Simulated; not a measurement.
The input, for the program:

```yaml
crystal:
  periodic: [false, false, false]
  atoms:
    - {symbol: B, position_ang: [0.000000, 0.000000, 0.000000]}
    - {symbol: As, position_ang: [0.000000, 0.000000, 1.795100]}
basis:
  gaussian: {orbitals: 6-31G}
total_charge: -1
magnetization: {spin_polarized: false, initial_magnetization: 3}
correlation: {active_space: {ras: {orbitals: [3, 3, 17], electrons: 6, max_holes: 2, max_particles: 2}, fixed_orbitals: true}}
scf: {lower_state_search: off}
output: {forces: true}
```

```sh
$ dft run in.yaml --threads 1 --pin off --events-out ev --progress --plain --max-ram 2393MiB
```

(1) One thing in this input was set wrong on purpose, beside settings that are merely unusual. What is the gravest fault, and what does the program do?

Results:

(1) Electron count of the space is wrong. How the run ends: stopped by an error.
```
these checks for a lower state are left out or cut short: starts, cluster_reference, orbital_swaps, neighbouring_geometries, increment
376 factors; integrals over basis functions are off by at most 2.8e-4 eV
mean field evaluation 1: about -61451.3140 eV, gradient 1.3e1 eV
mean field evaluation 2: about -61451.3741 eV, gradient 1.3e1 eV
mean field evaluation 4: about -61453.0003 eV, gradient 2.4e0 eV
mean field evaluation 8: about -61453.1546 eV, gradient 4.8e-1 eV
mean field evaluation 16: about -61453.1605 eV, gradient 2.1e-6 eV
mean field -61453.65350342 eV, -2258.3801114682 hartree, gradient 1.1e-6 eV, S^2 3.750000; 1 other end points of the search recorded, 0 dependent functions left out
reference -61453.65350342 eV, -2258.3801114682 hartree; 21, 18 occupied and 17, 20 virtual orbitals, 376 factors
Error: 6 electrons in 23 orbitals form no window around the highest filled level of the reference
```

Time and hardware: the run behind this (2 atoms in its input) lasted 1.3 s of wall time on one thread of AMD EPYC. The host was shared with other jobs. The program was a development build.
